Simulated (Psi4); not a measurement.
# NO+ (SMILES N#[O+]): r2SCAN/aug-cc-pVTZ

What is the energy change on altering one bond length of NO+ at r2SCAN/aug-cc-pVTZ? 

Program for the calculation: Psi4 1.11.

### Step 1. The molecule

NO+: 2 atoms, total charge +1, spin state singlet. As SMILES, `N#[O+]`. Geometry: the measured bond length.

Bond lengths: N1–O2 1.063 Å.

### Step 2. A single-point energy at r2SCAN/aug-cc-pVTZ

Input file no.py:

```python
import psi4

psi4.set_memory('1600 MB')
psi4.set_num_threads(1)
psi4.core.set_output_file('run.log', False)

mol = psi4.geometry("""
1 1
N      0.000000     0.000000     0.000000
O      0.000000     0.000000     1.063220
symmetry c1
no_reorient
no_com
""")

options = {'basis': 'aug-cc-pVTZ', 'puream': True, 'e_convergence': 1e-09, 'd_convergence': 1e-08, 'scf_type': 'pk', 'dft_radial_points': 99, 'dft_spherical_points': 590}
psi4.set_options(options)

E, wfn = psi4.energy('R2SCAN', return_wfn=True)
psi4.oeprop(wfn, 'MAYER_INDICES', 'MULLIKEN_CHARGES', 'QUADRUPOLE', title='R2SCAN')
print(f'R2SCAN energy: {E:.10f} Eh')
```

Command:

```console
python no.py
```

run.log:

```text
[...]
  Running in c1 symmetry.
[...]
  Nuclear repulsion =   27.871864522413048
[...]
  Multiplicity = 1
[...]
  Nalpha       = 7
  Nbeta        = 7
[...]
    Number of basis functions: 92
[...]
   @RKS iter   1:  -129.52135289933238    1.80351e-01   1.30086e-03 ADIIS/DIIS
[...]
   @RKS iter   9:  -129.52654018630116   -4.54747e-13   8.23795e-10 DIIS
[...]
    Orbital Energies [Eh]
    ---------------------
    Doubly Occupied:
       1A    -19.588133     2A    -14.795016     3A     -1.735031
       4A     -1.055299     5A     -0.949016     6A     -0.949016
       7A     -0.871808
[...]
  @RKS Final Energy:  -129.52654018630116
   => Energetics <=
    Nuclear Repulsion Energy =             27.8718645224130483
    One-Electron Energy =                -225.2068849243128739
    Two-Electron Energy =                  82.7477399909037956
    DFT Exchange-Correlation Energy =     -14.9392597753051195
    Empirical Dispersion Energy =           0.0000000000000000
    VV10 Nonlocal Energy =                  0.0000000000000000
    Total Energy =                       -129.5265401863011618
[...]
 Multipole Moments:
 ------------------------------------------------------------------------------------
     Multipole            Electronic (a.u.)      Nuclear  (a.u.)        Total (a.u.)
 ------------------------------------------------------------------------------------
 L = 1.  Multiply by 2.5417464519 to convert [e a0] to [Debye]
 Dipole X            :         -0.0000000            0.0000000           -0.0000000
 Dipole Y            :          0.0000000            0.0000000            0.0000000
 Dipole Z            :        -15.1419249           16.0735569            0.9316320
 Magnitude           :                                                    0.9316320
 L = 2.  Multiply by 1.3450342976 to convert [e a0^2] to [Debye ang]
 Quadrupole XX       :         -5.7652188            0.0000000           -5.7652188
 Quadrupole XY       :          0.0000000            0.0000000            0.0000000
[...]
  Mulliken Charges: (a.u.)
   Center  Symbol    Alpha    Beta     Spin     Total
       1     N     3.13674  3.13674  0.00000  0.72652
       2     O     3.86326  3.86326  0.00000  0.27348
   Total alpha =  7.00000, Total beta =  7.00000, Total charge =  1.00000
  Mayer Bond Indices:
[...]
```

On the terminal:

```text
R2SCAN energy: -129.5265401863 Eh
```

Run time: 7.2 s. Hardware: 1 thread of Intel Xeon 6975P-C (Granite Rapids), shared host; peak memory 0.73 GiB.

### Step 3. The distorted shape: energy and gradient at r2SCAN/aug-cc-pVTZ

Input file input.json:

```json
{
 "schema_name": "qcschema_input",
 "schema_version": 1,
 "molecule": {
  "schema_name": "qcschema_molecule",
  "schema_version": 2,
  "symbols": ["N", "O"],
  "geometry": [0.0, 0.0, -0.30137352, 0.0, 0.0, 2.00919461],
  "molecular_charge": 1,
  "molecular_multiplicity": 1,
  "fix_symmetry": "c1",
  "fix_com": true,
  "fix_orientation": true
 },
 "driver": "gradient",
 "model": {
  "method": "r2scan",
  "basis": "aug-cc-pVTZ"
 },
 "keywords": {
  "puream": true,
  "e_convergence": 1e-09,
  "d_convergence": 1e-08,
  "scf_type": "pk",
  "dft_radial_points": 99,
  "dft_spherical_points": 590
 }
}
```

Command:

```console
psi4 --qcschema input.json -n 1 --memory 1600MB
```

stdout:

```text
[...]
  Running in c1 symmetry.
[...]
  Nuclear repulsion =   24.236463436375711
[...]
  Multiplicity = 1
[...]
  Nalpha       = 7
  Nbeta        = 7
[...]
    Number of basis functions: 92
[...]
   @RKS iter   1:  -129.45975563018351   -6.68328e-02   1.76029e-03 ADIIS/DIIS
[...]
   @RKS iter   9:  -129.47284967227742   -2.64322e-12   3.47485e-09 DIIS
[...]
    Orbital Energies [Eh]
    ---------------------
    Doubly Occupied:
       1A    -19.586649     2A    -14.828144     3A     -1.599902
       4A     -1.079310     5A     -0.875531     6A     -0.875531
       7A     -0.859909
[...]
  @RKS Final Energy:  -129.47284967227742
   => Energetics <=
    Nuclear Repulsion Energy =             24.2364634363757112
    One-Electron Energy =                -218.4173437335928725
    Two-Electron Energy =                  79.4650306249664453
    DFT Exchange-Correlation Energy =     -14.7570000000267161
    Empirical Dispersion Energy =           0.0000000000000000
    VV10 Nonlocal Energy =                  0.0000000000000000
    Total Energy =                       -129.4728496722774196
[...]
 Multipole Moments:
 ------------------------------------------------------------------------------------
     Multipole            Electronic (a.u.)      Nuclear  (a.u.)        Total (a.u.)
 ------------------------------------------------------------------------------------
 L = 1.  Multiply by 2.5417464519 to convert [e a0] to [Debye]
 Dipole X            :          0.0000000            0.0000000            0.0000000
 Dipole Y            :          0.0000000            0.0000000            0.0000000
 Dipole Z            :        -13.3056175           13.9639422            0.6583247
 Magnitude           :                                                    0.6583247
[...]
  -Total Gradient:
     Atom            X                  Y                   Z
    ------   -----------------  -----------------  -----------------
       1        0.000000000000     0.000000000000    -0.282888857042
       2        0.000000000000    -0.000000000000     0.282612060437
[...]
```

The result, in JSON:

```text
{
 "driver": "gradient",
 "model": {
  "method": "r2scan",
  "basis": "aug-cc-pVTZ"
 },
 "success": true,
 "return_result": [1.9211540029879654e-16, 2.2947212331223657e-14, -0.2828888570422725, 1.0344139713524781e-13, -1.3743690674298783e-13, 0.28261206043680087],
 "properties": {
  "calcinfo_nbasis": 92,
  "calcinfo_nmo": 92,
  "calcinfo_nalpha": 7,
  "calcinfo_nbeta": 7,
  "calcinfo_natom": 2,
  "nuclear_repulsion_energy": 24.23646343637571,
  "return_energy": -129.47284967227742,
  "return_gradient": [1.9211540029879654e-16, 2.2947212331223657e-14, -0.2828888570422725, 1.0344139713524781e-13, -1.3743690674298783e-13, 0.28261206043680087],
  "scf_one_electron_energy": -218.41734373359287,
  "scf_two_electron_energy": 79.46503062496645,
  "scf_xc_energy": -14.757000000026716,
  "scf_dipole_moment": [1.15940056658517e-16, 2.2250735818222e-15, 0.6583247156158158],
  "scf_total_energy": -129.47284967227742,
  "scf_total_gradient": [1.9211540029879654e-16, 2.2947212331223657e-14, -0.2828888570422725, 1.0344139713524781e-13, -1.3743690674298783e-13, 0.28261206043680087],
  "scf_iterations": 9
 }
}
```

Wall time 11 s (1 thread of Intel Xeon 6975P-C (Granite Rapids), shared host); peak memory 0.74 GiB.

### Step 4. Summary of results

At r2SCAN/aug-cc-pVTZ:

```
                                                         quantity          value
                                        first shape: total energy  -129.52654 Eh
                                         first shape: HOMO energy      -23.72 eV
                                         first shape: LUMO energy      -14.31 eV
                                       first shape: HOMO–LUMO gap        9.41 eV
                                    distorted shape: total energy  -129.47285 Eh
                                     distorted shape: HOMO energy      -23.40 eV
                                     distorted shape: LUMO energy      -15.94 eV
                                   distorted shape: HOMO–LUMO gap        7.46 eV
                        distorted shape: largest force on an atom    14.547 eV/Å
energy change with the N1–O2 bond stretched from 1.063 to 1.223 Å       1.461 eV
```

With the N1–O2 bond stretched from 1.063 to 1.223 Å the energy rises by 1.46 eV (141 kJ/mol). The first shape isn't relaxed at this level, so the change isn't measured from a minimum.
